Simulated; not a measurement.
Input file:

```yaml
crystal:
  periodic: [false, false, false]
  atoms:
    - {symbol: Se, position_ang: [0.000000, 0.000000, 0.000000]}
    - {symbol: Be, position_ang: [0.000000, 0.000000, 1.948600]}
basis:
  gaussian: {orbitals: aug-cc-pVDZ}
magnetization: {spin_polarized: true, initial_magnetization: 0}
hamiltonian: {xc: {name: r2SCAN}}
output: {forces: true}
```

```sh
$ dft run in.yaml --threads 1 --pin off --events-out ev --progress --plain --max-ram 2393MiB
```

The program prints:

```
608 factors; their error is unknown
mean field evaluation 1: about -65745.2705 eV, gradient 1.8e1 eV
mean field evaluation 2: about -65695.4908 eV, gradient 7.6e1 eV
mean field evaluation 4: about -65748.3162 eV, gradient 4.5e0 eV
mean field evaluation 8: about -65748.4677 eV, gradient 3.4e-2 eV
mean field evaluation 16: about -65748.4556 eV, gradient 9.8e-1 eV
mean field evaluation 32: about -65748.4691 eV, gradient 1.3e-5 eV
mean field evaluation 64: about -65741.7194 eV, gradient 2.7e-1 eV
mean field evaluation 96: about -65742.2739 eV, gradient 3.6e0 eV
mean field -65748.46912380 eV, -2416.2116743866 hartree, gradient 1.1e-6 eV, S^2 0.062927; 13 other end points of the search recorded, 0 dependent functions left out
the calculation of the forces begins
reference -65748.46914558 eV, -2416.2116751870 hartree; 19, 19 occupied and 40, 40 virtual orbitals, 608 factors
Total energy: -65748.46914558 eV, -2416.2116751870 hartree
Atom 0 at     0.000000     0.000000     0.000000 Å, force     0.000000    -0.000000     1.295493 eV/Å
Atom 1 at     0.000000     0.000000     1.948600 Å, force    -0.000000     0.000000    -1.295493 eV/Å
Dipole moment:     0.000000     0.000000     1.043460 e Å
```

Forces (eV/Å):
```
Se   0.000  0.000  1.295
Be   0.000  0.000 -1.295
```

Ran on 1 thread of AMD EPYC 9B14, shared host: 18 s wall, 0.18 GiB peak host memory.
